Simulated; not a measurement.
Reactions of `FC1NCO1`.

Computed with an electronic-structure code on PBE0-D4/def2-TZVP structures; ΔE is electronic, products minus reactants. CCSD(T)/CBS is the MP2 limit (def2-TZVPP, def2-QZVPP) plus CCSD(T) − MP2 in def2-TZVPP, frozen cores. This one scheme is used for every species, atoms too. Functionals use def2-TZVPP. B3LYP here is the variant with VWN-RPA as its local correlation; programs differ in this. Open shells (•) are unrestricted, without spin–orbit coupling. Spin–orbit coupling would lower the free atoms: a little for C, F, O. Each species was taken in one conformer, which may not be the lowest.

```json
{"reaction": "`FC1NCO1` + NH₃ → `NC1NCO1` + H–F", "CCSD/CBS(def2) (kJ/mol)": "4", "MP2/CBS(def2) (kJ/mol)": "-4", "B3LYP-D4 (kJ/mol)": "12"}
{"reaction": "`FC1NCO1` + H₂ → `C1NCO1` + H–F", "CCSD/CBS(def2) (kJ/mol)": "-42", "MP2/CBS(def2) (kJ/mol)": "-42", "B3LYP-D4 (kJ/mol)": "-27"}
{"reaction": "`FC1NCO1` → 2 C• + F• + 4 H• + N• + O•", "CCSD/CBS(def2) (kJ/mol)": "3437", "MP2/CBS(def2) (kJ/mol)": "3609", "B3LYP-D4 (kJ/mol)": "3508"}
{"reaction": "`FC1NCO1` → `C/N=C(/O)F`", "CCSD/CBS(def2) (kJ/mol)": "-85", "MP2/CBS(def2) (kJ/mol)": "-91", "B3LYP-D4 (kJ/mol)": "-101"}
```

Q: Give the CCSD(T)/CBS values in the same order. (Estimate.)

A: Computed: 3, -39, 3508, -87 kJ/mol.

Largest T1 diagnostic: 0.012, for `C/N=C(/O)F`.

Wall times of runs on species here (2 to 9 atoms): CCSD(T)/def2-QZVPP single point (3 runs), 0.15 to 10 s each on 2 threads; PBE0-D4/def2-TZVP vibrational analysis (6 runs), 0.15 s to 2.6 min each on 2 to 4 threads. They ran on various AMD EPYC and Arm Neoverse processors (where recorded). Some hosts were shared with other jobs. The program was a development build.
